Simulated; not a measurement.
Input (revPBE/def2-TZVPD):

Input:
```yaml
crystal:
  periodic: [false, false, false]
  atoms:
    - {symbol: S, position_ang: [-0.00000000, -0.00000000, -1.55270816]}
    - {symbol: C, position_ang: [0.00000000, 0.00000000, 0.00000000]}
    - {symbol: S, position_ang: [0.00000000, 0.00000000, 1.55270816]}
basis:
  gaussian:
    orbitals: def2-TZVPD
hamiltonian:
  xc: {name: revPBE}
output: {forces: true}
```

Output:

```
Functional definition: revPBE
integrals: 0.05 GiB planned
760 factors; their error is unknown
mean field: 0.35 GiB planned
mean field evaluation 1: about -22698.6363 eV, gradient 5.2e1 eV
mean field evaluation 2: about -22666.6044 eV, gradient 1.1e2 eV
mean field evaluation 4: about -22704.8592 eV, gradient 4.4e0 eV
mean field evaluation 8: about -22704.8974 eV, gradient 8.0e-2 eV
mean field evaluation 16: about -22704.8910 eV, gradient 3.9e-5 eV
mean field -22704.89097924 eV, -834.3893535593 hartree, gradient 3.9e-5 eV, S^2 0.000000; 0 other end points of the search recorded, 0 dependent functions left out
the calculation of the forces begins
reference -22704.89105154 eV, -834.3893562163 hartree; 19, 19 occupied and 110, 110 virtual orbitals, 760 factors
Total energy: -22704.89105154 eV, -834.3893562163 hartree
Atom 0 at    -0.000000    -0.000000    -1.552708 Å, force     0.000000     0.000000    -0.707489 eV/Å
Atom 1 at     0.000000     0.000000     0.000000 Å, force    -0.000000    -0.000000     0.000000 eV/Å
Atom 2 at     0.000000     0.000000     1.552708 Å, force    -0.000000     0.000000     0.707489 eV/Å
Dipole moment:     0.000000     0.000000    -0.000000 e Å
```
